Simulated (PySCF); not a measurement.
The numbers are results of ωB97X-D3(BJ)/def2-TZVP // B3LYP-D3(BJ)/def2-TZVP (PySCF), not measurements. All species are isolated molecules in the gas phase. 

Reference species (SMILES): `[SiH3]` (neutral, multiplicity 2).

```
Item            Value
-------------  ------
dipole moment  0.03 D
```

Changed species: `C=C=C[O]` (radical fragment; the reference has radical fragment).

Problem. What does the change do to the dipole moment?

Solution. the dipole moment rises by 3.40 D, to 3.43 D.
